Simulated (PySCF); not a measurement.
# C4H3FS: NMR shifts, electronic excitations and K edges in gas and solvents, part 2 of 2

PySCF 2.14.0. Atoms count from 0. The steps go on from the part before.

## Step 9: TDDFT and polarisability: CAM-B3LYP/def2-SVPD in chloroform

What the job is given:

```
{"job": {"kind": "uv", "xc": "CAM-B3LYP", "basis": "def2-SVPD", "solvent": "chloroform", "nstates": 6, "ntriplets": 0}, "charge": 0, "multiplicity": 1}
F      2.547538     0.521447    -0.406784
C      1.255391     0.360909    -0.199621
C      0.571344    -0.816435    -0.136931
C     -0.815400    -0.587101     0.105968
C     -1.131372     0.738439     0.216323
S      0.253076     1.750712     0.027956
H      1.045784    -1.789435    -0.260112
H     -1.553871    -1.384593     0.196565
H     -2.105258     1.188668     0.401320
```

Level: TDDFT CAM-B3LYP/def2-SVPD, vertical, IEF-PCM chloroform (non-equilibrium linear response), core orbitals frozen in the response.

Standard output:

```text
coarse grid: 8920 points
cycle   1  E = -651.7061531904  dE =  1.206e+00  |g| = 4.790e-01  |ddm| = 5.006e+00
cycle   2  E = -651.6952976992  dE =  1.086e-02  |g| = 5.712e-01  |ddm| = 1.302e+00
cycle   3  E = -651.7579387281  dE = -6.264e-02  |g| = 3.741e-02  |ddm| = 7.832e-01
cycle   4  E = -651.7583016203  dE = -3.629e-04  |g| = 1.702e-02  |ddm| = 1.091e-01
cycle   5  E = -651.7583665948  dE = -6.497e-05  |g| = 8.365e-03  |ddm| = 5.157e-02
cycle   6  E = -651.7583855090  dE = -1.891e-05  |g| = 1.069e-03  |ddm| = 1.624e-02
cycle   7  E = -651.7583859758  dE = -4.668e-07  |g| = 4.677e-04  |ddm| = 3.062e-03
final grid: 84304 points
cycle   8  E = -651.8391466703  dE = -2.165e-05  |g| = 3.441e-03  |ddm| = 7.827e-02
cycle   9  E = -651.8391457646  dE =  9.057e-07  |g| = 4.258e-03  |ddm| = 1.079e-02
cycle  10  E = -651.8391491120  dE = -3.347e-06  |g| = 2.137e-04  |ddm| = 5.511e-03
cycle  11  E = -651.8391491196  dE = -7.607e-09  |g| = 1.279e-04  |ddm| = 7.012e-04
cycle  12  E = -651.8391491236  dE = -4.003e-09  |g| = 1.941e-05  |ddm| = 2.645e-04
cycle  13  E = -651.8391491237  dE = -1.219e-10  |g| = 5.230e-06  |ddm| = 6.881e-05
converged SCF energy = -651.8391491237

Static polarisability (au): isotropic 78.263, principal 52.007 86.328 96.454

Singlet excitations
state   eV       nm        f      main configurations
  1   5.6240    220.5   0.09868   H->L 0.96
  2   5.8491    212.0   0.00294   H->L+1 0.86
  3   6.0320    205.5   0.13371   H-1->L 0.85
  4   6.2883    197.2   0.00009   H-1->L+1 0.79
  5   6.5781    188.5   0.00006   H->L+2 0.79, H->L+3 0.14
  6   7.0765    175.2   0.01100   H->L+4 0.46, H->L+3 0.34
```

Wall time 30 s (1 thread of Intel Xeon at 2.50GHz, shared host); peak memory 0.77 GiB.

This run: HOMO -8.09 eV, LUMO 0.56 eV; lowest singlet 5.62 eV.

## Step 10: Excited states and response: CAM-B3LYP/def2-SVPD in cyclohexane

The job, as its differences from that of step 9:

```diff
@@ -1,2 +1,2 @@
-{"job": {"kind": "uv", "xc": "CAM-B3LYP", "basis": "def2-SVPD", "solvent": "chloroform", "nstates": 6, "ntriplets": 0}, "charge": 0, "multiplicity": 1}
+{"job": {"kind": "uv", "xc": "CAM-B3LYP", "basis": "def2-SVPD", "solvent": "cyclohexane", "nstates": 6, "ntriplets": 0}, "charge": 0, "multiplicity": 1}
 F      2.547538     0.521447    -0.406784
```

With the program's defaults for keys left out, this is: TDDFT CAM-B3LYP/def2-SVPD, vertical, IEF-PCM cyclohexane (non-equilibrium linear response), core orbitals frozen in the response.

Standard output:

```text
coarse grid: 8920 points
cycle   1  E = -651.7045863635  dE =  1.207e+00  |g| = 4.809e-01  |ddm| = 5.004e+00
cycle   2  E = -651.6921835689  dE =  1.240e-02  |g| = 5.782e-01  |ddm| = 1.332e+00
cycle   3  E = -651.7565251723  dE = -6.434e-02  |g| = 3.987e-02  |ddm| = 7.956e-01
cycle   4  E = -651.7569303514  dE = -4.052e-04  |g| = 1.911e-02  |ddm| = 1.161e-01
cycle   5  E = -651.7570154612  dE = -8.511e-05  |g| = 8.917e-03  |ddm| = 5.633e-02
cycle   6  E = -651.7570361647  dE = -2.070e-05  |g| = 1.379e-03  |ddm| = 1.764e-02
cycle   7  E = -651.7570367863  dE = -6.216e-07  |g| = 4.682e-04  |ddm| = 3.380e-03
final grid: 84304 points
cycle   8  E = -651.8378070416  dE = -2.157e-05  |g| = 3.453e-03  |ddm| = 7.828e-02
cycle   9  E = -651.8378060065  dE =  1.035e-06  |g| = 4.329e-03  |ddm| = 1.062e-02
cycle  10  E = -651.8378094646  dE = -3.458e-06  |g| = 2.092e-04  |ddm| = 5.771e-03
cycle  11  E = -651.8378094722  dE = -7.605e-09  |g| = 1.241e-04  |ddm| = 6.917e-04
cycle  12  E = -651.8378094760  dE = -3.772e-09  |g| = 2.338e-05  |ddm| = 2.609e-04
cycle  13  E = -651.8378094761  dE = -1.583e-10  |g| = 7.134e-06  |ddm| = 7.202e-05
converged SCF energy = -651.8378094761

Static polarisability (au): isotropic 70.368, principal 46.653 78.405 86.046

Singlet excitations
state   eV       nm        f      main configurations
  1   5.6229    220.5   0.09833   H->L 0.96
  2   5.8341    212.5   0.00281   H->L+1 0.86
  3   6.0292    205.6   0.13034   H-1->L 0.85, H->L+5 0.09
  4   6.2682    197.8   0.00014   H-1->L+1 0.80
  5   6.6032    187.8   0.00006   H->L+2 0.79, H->L+3 0.12
  6   7.0444    176.0   0.01306   H->L+4 0.43, H->L+3 0.41
```

Run time: 30 s. Hardware: 1 thread of Intel Xeon at 2.50GHz, shared host; peak memory 0.77 GiB.

Key values: HOMO -8.10 eV, LUMO 0.54 eV; lowest singlet 5.62 eV.

## Step 11: K-edge absorption: BHandHLYP/def2-SVPD+aug-pcX-1+pcseg-1

The job, as its differences from that of step 10:

```diff
@@ -1,2 +1,2 @@
-{"job": {"kind": "uv", "xc": "CAM-B3LYP", "basis": "def2-SVPD", "solvent": "cyclohexane", "nstates": 6, "ntriplets": 0}, "charge": 0, "multiplicity": 1}
+{"job": {"kind": "xas", "xc": "BHandHLYP", "basis": {"default": "aug-pcX-1", "H": "pcseg-1", "S": "def2-SVPD"}}, "charge": 0, "multiplicity": 1}
 F      2.547538     0.521447    -0.406784
```

Level: core-valence-separated TDA BHandHLYP/aug-pcX-1 H:pcseg-1 S:def2-SVPD, K edges, non-relativistic, gas phase.

Standard output:

```text
coarse grid: 8920 points
cycle   1  E = -651.8355089349  dE =  1.264e+00  |g| = 4.903e-01  |ddm| = 4.454e+00
cycle   2  E = -651.8336069602  dE =  1.902e-03  |g| = 5.420e-01  |ddm| = 1.087e+00
cycle   3  E = -651.8871723707  dE = -5.357e-02  |g| = 5.543e-02  |ddm| = 5.690e-01
cycle   4  E = -651.8878589438  dE = -6.866e-04  |g| = 3.434e-02  |ddm| = 1.353e-01
cycle   5  E = -651.8881435711  dE = -2.846e-04  |g| = 8.060e-03  |ddm| = 6.024e-02
cycle   6  E = -651.8881574000  dE = -1.383e-05  |g| = 1.868e-03  |ddm| = 1.316e-02
cycle   7  E = -651.8881584083  dE = -1.008e-06  |g| = 7.026e-04  |ddm| = 3.634e-03
final grid: 84304 points
cycle   8  E = -651.9397797414  dE = -6.555e-05  |g| = 2.833e-03  |ddm| = 5.049e-02
cycle   9  E = -651.9397796331  dE =  1.083e-07  |g| = 2.645e-03  |ddm| = 6.254e-03
cycle  10  E = -651.9397809200  dE = -1.287e-06  |g| = 4.302e-04  |ddm| = 3.007e-03
cycle  11  E = -651.9397809496  dE = -2.958e-08  |g| = 1.378e-04  |ddm| = 6.932e-04
cycle  12  E = -651.9397809540  dE = -4.473e-09  |g| = 3.453e-05  |ddm| = 2.149e-04
cycle  13  E = -651.9397809543  dE = -3.048e-10  |g| = 1.228e-05  |ddm| = 6.502e-05
converged SCF energy = -651.9397809543

C K edge
   eV          f      from atoms
  283.396   0.05179   C3
  283.599   0.05544   C4
  283.711   0.05869   C2
  285.519   0.06791   C1
  285.667   0.03737   C4
  285.926   0.01228   C2
  286.118   0.01451   C2
  286.162   0.01799   C3
  286.387   0.00865   C3
  286.639   0.02270   C4
  286.652   0.00252   C2
  286.777   0.00724   C3
  287.268   0.00480   C2
  287.430   0.00258   C2
  287.494   0.00040   C3
  287.573   0.00167   C3
  287.632   0.00183   C4
  287.834   0.00387   C2
  287.848   0.00030   C4
  287.968   0.00155   C3

F K edge
   eV          f      from atoms
  686.411   0.02405   F0
  686.443   0.00910   F0
  687.885   0.01426   F0
  688.249   0.00301   F0
  688.923   0.00456   F0
  689.169   0.00292   F0
  689.199   0.00229   F0
  689.277   0.00189   F0
```

It took 32 s on 1 thread of Intel Xeon at 2.50GHz, shared host; peak memory 0.85 GiB.

## Step 12: Comparing the runs: NMR shifts

Shifts (ppm) of some atoms, chosen among heavy atoms and hydrogens apart, with basis size and wall time:

```
                           run     C1     C4     C2    H7    H6      F0   S5  functions  time
   PBE0/pcSseg-1 in chloroform  177.5  121.7  112.0  6.97  6.74  -130.4  179        124  25 s
  PBE0/pcSseg-1 in cyclohexane  177.4  120.8  111.2  6.89  6.65  -129.7  179        124  19 s
     PBE0/pcSseg-1 in methanol  177.6  122.5  112.6  7.05  6.81  -130.7  178        124  19 s
   WP04/pcSseg-1 in chloroform  180.3  125.9  113.6  6.71  6.50  -128.1  200        124  19 s
wB97X-D/pcSseg-1 in chloroform  179.5  123.9  113.0  6.97  6.73  -126.4  182        124  27 s
```

## Step 13: Side by side: electronic excitations

Excitations and ground-state properties, with basis size and wall time:

```
                               run  lowest singlet (eV)  brightest (eV)      f  gap (eV)  α (Å³)  μ (D)  functions  time
               CAM-B3LYP/def2-SVPD                 5.68            6.08  0.083      8.64    9.19   1.62        154  39 s
 CAM-B3LYP/def2-SVPD in chloroform                 5.62            6.03  0.134      8.64   11.60   1.97        154  30 s
CAM-B3LYP/def2-SVPD in cyclohexane                 5.62            6.03  0.130      8.64   10.43   1.81        154  30 s
```

The continuum's effect on the ground state:

```
    solvent     ε  polarisation energy (Eh)  μ (D)
cyclohexane  2.02                   -0.0017   1.81
 chloroform  4.71                   -0.0032   1.97
```

## Step 14: What came out

This closing draws on all 2 parts.

```
                                            quantity                                                  value
                                         point group                                                     Cs
                rotational constants (main isotopes)                                   5.34, 3.22, 2.01 GHz
  13C shifts against TMS (PBE0/pcSseg-1, chloroform)                         177.5, 130.1, 121.7, 112.0 ppm
   1H shifts against TMS (PBE0/pcSseg-1, chloroform)                                   6.97, 6.74, 6.70 ppm
19F shifts against CFCl3 (PBE0/pcSseg-1, chloroform)                                             -130.4 ppm
  33S shifts against CS2 (PBE0/pcSseg-1, chloroform)                                                179 ppm
                lowest singlet (CAM-B3LYP/def2-SVPD)                            5.68 eV (218 nm), f = 0.074
            brightest single state of those computed                            state 3, 6.08 eV, f = 0.083
                                            C K edge  first line 283.40 eV, strongest 285.52 eV (f = 0.068)
                                            F K edge  first line 686.41 eV, strongest 686.41 eV (f = 0.024)
       range of the shift of C4 (PBE0/pcSseg-1 runs)                                     120.8 to 122.5 ppm
                         range of the lowest singlet                                        5.62 to 5.68 eV
```

In words: The start of the PBE0/def2-SVP relaxation was shaken at random by about 0.01 Å, so part of the energy gained, and of the first lengths quoted, undoes that. Relaxing lowered the energy by 0.145 eV in 7 steps; the close pair that moved most is C2–C3, from 1.364 to 1.426 Å. No frequency check was run at this level, so the end point may be a saddle. At PBE0/pcSseg-1: The largest span, 226 ppm, is at S5, where the paramagnetic term is -738 ppm. NICS(1)zz of -24 ppm above the planar ring from C1 marks a diatropic (aromatic) ring current. The lowest singlet, at 5.68 eV, is HOMO→LUMO 0.95 and is bright; of the 6 states computed, the strongest absorption comes from state 3 at 6.08 eV. At the F edge the strongest single line lifts a 1s electron of F0 into several orbitals, led by LUMO+18 (weight 0.25), and it is the first line. Absolute edge energies from this method are off by several eV; spacings are better. At one level, PBE0/pcSseg-1: Across the 3 runs the shift of C4 moves most, between 120.8 (PBE0/pcSseg-1 in cyclohexane) and 122.5 ppm (PBE0/pcSseg-1 in methanol). Part of that comes from the computed reference. Each shift counts from a reference computed in the same medium, and that reference moves with the solvent too, so shifts and shieldings show the solvent's effect differently. The lowest singlet runs from 5.62 eV (CAM-B3LYP/def2-SVPD in cyclohexane) to 5.68 eV (CAM-B3LYP/def2-SVPD), while the orbital gap is 8.64 eV. The lowest state need not be the same one in every run. The continuum holds electrostatics alone: no hydrogen bonds to the solvent, and the gas-phase geometry is kept.
